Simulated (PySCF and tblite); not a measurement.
Values are calculated unless marked as measured or tabulated.
**Conformer ensemble of C6H8, numbered as in [CH:1]#[C:2]/[CH:3]=[CH:4]\[CH2:5][CH3:6]**

Free energies: PBE0-D3(BJ)/pcSseg-1 (IEF-PCM, tetrahydrofuran) on PBE0-D3(BJ)/def2-SVP structures plus GFN2-xTB thermal terms, symmetry and mirror images included. Conformers within 3 kcal/mol (GFN2-xTB free energy) were kept, 2 at most. GIAO shieldings: PBE0/pcSseg-1 (IEF-PCM, tetrahydrofuran). TDDFT excitations: wB97X-D/def2-SVPD (IEF-PCM, tetrahydrofuran). Shifts are against TMS (¹H), TMS (¹³C) at the same level. (PySCF 2.14, tblite 0.8.)

Torsions listed: C3–C4–C5–C6. Of a mirror pair one member is shown.

```json
{"conformer": "1", "shape": "118°", "symmetry": "C1 (pair)", "E(GFN2, own minimum) kcal/mol": "0.00", "E(DFT) kcal/mol": "0.00", "G(298.15 K) kcal/mol": "0.00", "weight %": "99.3", "dipole D": "1.19"}
{"conformer": "2", "shape": "0°", "symmetry": "Cs", "E(GFN2, own minimum) kcal/mol": "2.00", "E(DFT) kcal/mol": "2.25", "G(298.15 K) kcal/mol": "2.96", "weight %": "0.7", "dipole D": "1.38"}
```

Weights (%) against temperature:

```tsv
T (K)	1	2	S(mix) cal/mol/K
180	99.9	0.1	1.39
230	99.8	0.2	1.41
298.15	99.3	0.7	1.45
330	99.0	1.0	1.47
400	98.2	1.8	1.53
```

Averaged shifts at 298.15 K. ¹H: 6.45 (H4, 1H), 5.65 (H3, 1H), 3.60 (H1, 1H), 2.39 (H5, 2H), 1.05 (H6, 3H) ppm. ¹³C: 163.5 (C4), 113.8 (C3), 92.9 (C1), 84.0 (C2), 28.9 (C5), 15.5 (C6) ppm.

Coordinates of conformer 1 (Å):

```xyz
14

C     3.016   -0.326    0.223
C     2.084    0.444    0.102
C     1.014    1.373   -0.033
C    -0.265    1.036   -0.279
C    -0.794   -0.351   -0.435
C    -1.826   -0.709    0.631
H     3.837   -1.009    0.331
H     1.276    2.432    0.071
H    -0.995    1.851   -0.354
H     0.041   -1.068   -0.415
H    -1.261   -0.438   -1.433
H    -2.683   -0.016    0.613
H    -2.217   -1.726    0.476
H    -1.384   -0.664    1.638
```

Coordinates of conformer 2 (Å):

```xyz
14

C     2.618   -1.482   -0.109
C     1.969   -0.456   -0.103
C     1.310    0.806   -0.081
C    -0.003    1.082   -0.194
C    -1.183    0.182   -0.375
C    -0.951   -1.316   -0.456
H     3.175   -2.401   -0.117
H     1.987    1.660    0.046
H    -0.262    2.146   -0.146
H    -1.715    0.528   -1.282
H    -1.888    0.408    0.447
H    -0.300   -1.582   -1.301
H    -0.478   -1.705    0.456
H    -1.911   -1.838   -0.590
```

Shifts are unscaled: against experiment ¹³C can be off by 15 ppm or more and ¹H by 0.8 ppm.

Search and properties took 71 s on 1 thread of Arm Neoverse V2, on a host shared with other jobs (rough), launched as `OMP_NUM_THREADS=1 python ens_run.py task.json out`.
